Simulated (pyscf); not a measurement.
**Concerted two-bond exchange: H₂P–GaH₂ -> H₂P–GaH₂**

Gas phase, singlet surface, charge 0. Bonds broken: P1–H3, Ga2–H5. Bonds formed: P1–H5, Ga2–H3. Structures and frequencies: ωB97X-D3(BJ)/def2-SVP in PySCF. Correlated levels are frozen-core, on RHF or UHF. ΔMP2 is the change of the MP2 total energy from the triple- to the quadruple-zeta basis.

Transition state (Å):

```xyz
6

P     -2.3553    -0.6482    -0.4924
Ga    -0.4253     0.5349    -0.0704
H      0.0136    -0.5914    -1.1266
H     -2.0936    -1.0520    -1.8407
H     -0.9212    -0.2784     1.2463
H      0.2950     1.8897     0.0578
```

One imaginary mode, 923i cm⁻¹; descent along it reached the two sides named.

```json
[
 {"bond": "P1–H3", "change": "breaks", "reactant side (Å)": "1.423", "saddle": "2.453", "product side": "3.4"},
 {"bond": "Ga2–H5", "change": "breaks", "reactant side (Å)": "1.568", "saddle": "1.625", "product side": "2.8"},
 {"bond": "P1–H5", "change": "forms", "reactant side (Å)": "3.3", "saddle": "2.284", "product side": "1.423"},
 {"bond": "Ga2–H3", "change": "forms", "reactant side (Å)": "2.8", "saddle": "1.605", "product side": "1.567"}
]
```

Electronic energies relative to the reactant's lowest minimum found (kcal/mol):

| level | barrier | reaction energy | reverse barrier |
|---|---|---|---|
| ωB97X-D3(BJ)/def2-TZVP | 74.1 | 0.0 | 74.1 |
| PBE/def2-TZVP | 65.4 | 0.0 | 65.4 |
| r²SCAN/def2-TZVP | 69.0 | 0.0 | 69.0 |
| B3LYP-D3(BJ)/def2-TZVP | 69.3 | 0.0 | 69.3 |
| PBE0-D3(BJ)/def2-TZVP | 71.0 | 0.0 | 71.0 |
| M06-2X/def2-TZVP | 72.5 | 0.0 | 72.5 |
| ωB97M-D3(BJ)/def2-TZVP | 71.3 | 0.0 | 71.3 |
| HF/def2-TZVP | 81.4 | 0.0 | 81.4 |
| MP2/def2-QZVPP | 76.3 | 0.0 | 76.3 |
| CCSD/def2-TZVPP | 73.1 | 0.0 | 73.1 |
| CCSD(T)/def2-TZVPP | 71.1 | 0.0 | 71.1 |
| CCSD(T)/def2-TZVPP + ΔMP2(QZVPP) | 70.6 | 0.0 | 70.6 |

With CCSD(T)/def2-TZVPP + ΔMP2(QZVPP) energies and thermal terms (ideal gas, 1 atm, RRHO with modes under 100 cm⁻¹ raised to 100, one conformer, R ln 2 for chiral ones without a mode under 150 cm⁻¹), in kcal/mol:

| T (K) | ΔH‡ | ΔG‡ | ΔH | ΔG |
|---|---|---|---|---|
| 298 | 68.6 | 68.6 | 0.0 | 0.0 |
| 600 | 68.1 | 68.7 | 0.0 | 0.0 |
| 900 | 67.7 | 69.1 | 0.0 | 0.0 |
| 1200 | 67.3 | 69.7 | 0.0 | 0.0 |

The same reactants have a lower exit, to PH₃ + GaH [singlet] (barrier +57.1 kcal/mol at ωB97M-D3(BJ)/def2-TZVP, against +71.3 kcal/mol here). One saddle was located; it need not be the lowest between these sides. The saddle was optimised on the closed-shell solution (⟨S²⟩ = 0), which is unstable towards spin polarisation: a spin-polarised solution lies lower at this geometry, so biradical character is likely, and the saddle and its single-reference barriers are less safe. The CCSD(T) − MP2 part came from the unnamed code, without density fitting, on the same reference. The frozen core leaves the outer d or s,p core shells of the metals and heavy elements correlated in the MP2 and CC values, and def2-TZVPP describes them poorly, which can shift differences by a few kcal/mol. Elements up to Kr have no core potential and no relativistic terms here.
